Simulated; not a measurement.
`NCSP`, relaxed with RKS PBE-D4/def2-SVP from a rough embedded geometry. The force threshold is 0.03 eV/Å; the program also tests the step.

Total charge 0; spin multiplicity 1.

Start:

```xyz
10

N    -0.134   -1.585    0.200
C     0.820   -0.701    0.689
S     0.128    0.945    0.811
P    -0.084    1.745   -1.196
H    -0.494   -1.268   -0.728
H    -1.020   -1.514    0.790
H     1.711   -0.685    0.022
H     1.156   -0.992    1.651
H    -0.724    2.979   -0.815
H    -1.359    1.077   -1.425
```

How much energy does the relaxation release, and in how many steps? (Best estimate.)

Computed: 13.36 kcal/mol, in 13 steps, 1 of them rejected.

Which bonds change most? (Best estimate.)

The calculation gave: C2–S3 from 1.790 to 1.907 Å; C2–H8 from 1.060 to 1.110 Å; N1–H6 from 1.067 to 1.027 Å; N1–C2 from 1.389 to 1.421 Å.

Give the relaxed structure. (Estimate.)

The program gave:
```xyz
10

N     0.004   -1.696    0.136
C     0.764   -0.644    0.715
S    -0.060    1.065    0.914
P    -0.487    1.397   -1.155
H    -0.208   -1.504   -0.852
H    -0.888   -1.836    0.627
H     1.696   -0.482    0.139
H     1.040   -0.877    1.764
H    -0.003    2.751   -1.260
H    -1.858    1.824   -1.028
```
